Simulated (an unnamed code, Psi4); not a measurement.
Molecule: C$_{2}$Cl$_{3}$, charge 0, multiplicity 2. SMILES: Cl[C]=C(Cl)Cl
Geometry from a B3LYP-D3(BJ)/def2-TZVP (unnamed code) optimisation:
```
C
C 1 1.3083
Cl 2 1.6518 1 137.45
Cl 1 1.7281 2 121.28 3 -180.00
Cl 1 1.7398 2 123.03 3 0.00
```
Charge 0, spin multiplicity 2.

Wanted: enthalpy of formation at 298 K, in kcal/mol. Terms: no spin-orbit coupling; non-relativistic; dispersion terms only where a functional's name holds one; UHF or UKS for open shells; six Cartesian d functions in 6-31G* and its kin unless marked 5d. First-principles rows: single points at B3LYP-D3(BJ) geometries (unnamed code), with unscaled harmonic terms from B3LYP/6-31G* at its own minima, enthalpies of formation by atomisation with measured atoms.

```
species        coefficient  E at wB97X-D/6-31G* (Psi4), Eh  E at PBE0/def2-TZVPD (unnamed code), Eh  H(298 K) - E, kcal/mol
-------------  -----------  ------------------------------  ---------------------------------  ----------------------
Cl[C]=C(Cl)Cl           +1                     -1456.60363                        -1456.23054                   11.73
C atom                  -2                       -37.83024                          -37.80543                       -
Cl atom                 -3                      -460.11663                         -459.99797                       -
```

The atoms take no thermal term, since their enthalpies of formation at 0 K are used: the result is the sum of coefficient times E, plus the molecule's thermal term, plus number times (enthalpy of formation minus H(298) - H(0)) over the atoms. Measured values of the atoms (G2/97 table in ASE), kcal/mol:

```json
[
 {"atom": "C", "number": "2", "enthalpy of formation of the gas at 0 K": "169.98", "H(298) - H(0) of the element's standard state": "0.25"},
 {"atom": "Cl", "number": "3", "enthalpy of formation of the gas at 0 K": "28.59", "H(298) - H(0) of the element's standard state": "1.10"}
]
```

 1 Eh = 627.5095 kcal/mol.

Work the quantity out at each level.


- wB97X-D/6-31G*: the sum of coefficient times E is -0.59326 Eh, or -372.28 kcal/mol; the thermal terms add 11.73; the atoms' measured terms add 421.93. Result: 61.4 kcal/mol.
- PBE0/def2-TZVPD: the sum of coefficient times E is -0.62577 Eh, or -392.68 kcal/mol; the thermal terms add 11.73; the atoms' measured terms add 421.93. Result: 41.0 kcal/mol.
